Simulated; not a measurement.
# 1T (CdI2-type) PbI₂

Calculation: r²SCAN+rVV10 (plane waves, PAW).

Numerical settings: plane-wave cutoff 600 eV, 12×12×6 k mesh (along the axes of the cell as run), scalar-relativistic PAW data made under PBE.

Cell: relaxed at this level.

```yaml
elastic constant C11: 28.3 GPa
elastic constant C12: 9.11 GPa
elastic constant C13: 9.19 GPa
elastic constant C33: 19.1 GPa
elastic constant C44: 6.64 GPa
elastic constant C66: 9.60 GPa
Voigt–Reuss–Hill bulk modulus: 14.3 GPa
Voigt–Reuss–Hill shear modulus (Hill average): 7.05 GPa
young_modulus: 18.2 GPa
poisson_ratio: 0.288
```

Elastic constants are with the ions relaxed.

Spin–orbit coupling is not included; it can shift volumes and moduli of such heavy elements.

Static lattice: no zero-point or thermal effects.

It cost about 110 core-minutes (a rough figure) of CPU time.
